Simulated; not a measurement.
Consider the hydrogenolysis of a C–N bond: `NC1=CC1` + H₂ → `C1=CC1` + NH₃.

Program: an electronic-structure code. Geometries: PBE0-D4/def2-TZVP. ΔE: electronic, gas phase. CCSD(T)/CBS is the MP2 limit (def2-TZVPP, def2-QZVPP) plus CCSD(T) − MP2 in def2-TZVPP, frozen cores. This one scheme is used for every species. DFT in def2-TZVPP. B3LYP here is the variant with VWN-RPA as its local correlation; programs differ in this. HSE06 is defined as in plane-wave codes. Each species was taken in one conformer, which may not be the lowest.

Problem. Is it downhill or uphill in electronic energy at CCSD(T)/CBS, and by how much? (An estimate is asked.)

Solution. Computed: Downhill: ΔE = -58.3 kJ/mol.

Problem. What do these levels give: LDA (SPW92), B3LYP-D4, r2SCANh-D4, HSE06-D4, ωB97M-V, B2PLYP, revPBE, r2SCAN, r2SCANh, HF/def2-SVP, CCSD/def2-SVP, CCSD(T)/def2-TZVPP? (Estimate.)

Solution. Computed: LDA (SPW92) -23.2, B3LYP-D4 -43.9, r2SCANh-D4 -41.6, HSE06-D4 -41.0, ωB97M-V -50.8, B2PLYP -51.6, revPBE -43.2, r2SCAN -40.9, r2SCANh -42.7, HF/def2-SVP -57.3, CCSD/def2-SVP -48.6, CCSD(T)/def2-TZVPP -57.3 kJ/mol.

Largest T1 diagnostic among the species: 0.011.

The D4 term adds +6.1 kJ/mol with B3LYP and +3.3 kJ/mol with PBE0; it sums over pairs of atoms, weighted by their polarisabilities, and B3LYP, whose exchange is more repulsive, gets the larger term. At CCSD(T), def2-SVP lies +13.6 kJ/mol from the extrapolated value and def2-TZVPP +1.0 kJ/mol. Leaving LDA and LC-ωPBE aside and taking each functional with its dispersion term where it has one, the values, not all of them listed here, spread over 19.6 kJ/mol, from B2PLYP to revPBE-D4. LDA lies +15.4 kJ/mol from PBE without D4.

Wall-clock times of runs on species here (2 to 9 atoms): CCSD(T)/def2-SVP single point (4 runs), 0.1 to 2.4 s each on 2 to 4 threads; PBE-D4/def2-TZVPP single point (4 runs), 0.1 to 2.2 s each on 2 to 4 threads; CCSD(T)/def2-TZVPP single point (4 runs), 0.1 to 54 s each on 2 to 4 threads; MP2/def2-QZVPP single point, 17 s on 2 threads. They ran on various AMD EPYC and Arm Neoverse processors (where recorded). Some hosts were shared, and the program was a development build.
